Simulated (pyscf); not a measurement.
`[CH3][InH][CH3]` + `[FH]` → `[CH3][In]([CH3])[F]` + `[H][H]`, a four-centre exchange (singlet surface; H–In, F–H broken, F–In, H–H formed). PySCF, gas phase, ωB97X-D3(BJ)/def2-SVP geometries. Energies in kJ/mol from the separated reactants.

Small-basis levels: PySCF, no dispersion term, spherical d functions. AM1 to PM7: differences of heats of formation from MOPAC. GFN2-xTB: tblite. Cost: rough CPU time at the saddle relative to B3LYP/6-31G*+LANL2DZ, from one job on a shared machine.

```tsv
level	barrier	reaction energy	cost
MP2/6-31G*+LANL2DZ	-26.2	-157.5	0.1
SVWN5/6-31G*+LANL2DZ	-96.4	-136.4	0.9
PBE/6-31G*+LANL2DZ	-67.4	-148.7	1
B3LYP/LANL2DZ	[?]	-156.0	0.9
B3LYP/6-31G*+LANL2DZ	[?]	-148.1	1
B3LYP/6-311+G**+LANL2DZ	-11.5	-107.7	2
PBE/def2-SVP	-47.5	-91.0	3
B3LYP/def2-SVP	-24.2	-88.2	2
GFN2-xTB	-47.9	-146.6	–
PM3	158.6	-52.8	–
PM6	-6.6	-244.0	–
PM7	60.7	-229.6	–
ωB97M-D3(BJ)/def2-TZVP	[?]	-74.8	–
```

Problem. What belongs in the gaps?

Solution. 
- B3LYP/LANL2DZ, barrier: -42.8
- B3LYP/6-31G*+LANL2DZ, barrier: -45.8
- ωB97M-D3(BJ)/def2-TZVP, barrier: 3.0

Against the last row the barrier runs from -99.4 (SVWN5/6-31G*+LANL2DZ) to +155.6 kJ/mol (PM3). At MP2/6-31G*+LANL2DZ, SVWN5/6-31G*+LANL2DZ, PBE/6-31G*+LANL2DZ, B3LYP/LANL2DZ, B3LYP/6-31G*+LANL2DZ, B3LYP/6-311+G**+LANL2DZ, PBE/def2-SVP, B3LYP/def2-SVP, GFN2-xTB, PM6 this geometry lies under one side, so the entry may be no barrier of that level: it is a single point on another level's saddle. ωB97M-D3(BJ)/def2-TZVP has limits of its own. On the reactant side the descent ends in a complex, 31.5 kJ/mol under the separated species and 27.4 kJ/mol under the saddle at ωB97X-D3(BJ)/def2-TZVP. At the saddle there is also a short H–In contact that neither side keeps. This is the saddle that the search found; another between the same sides may lie lower. Indium carries the LANL2DZ core potential in the LANL2DZ rows and the def2 one in the def2 rows, without spin-orbit coupling.
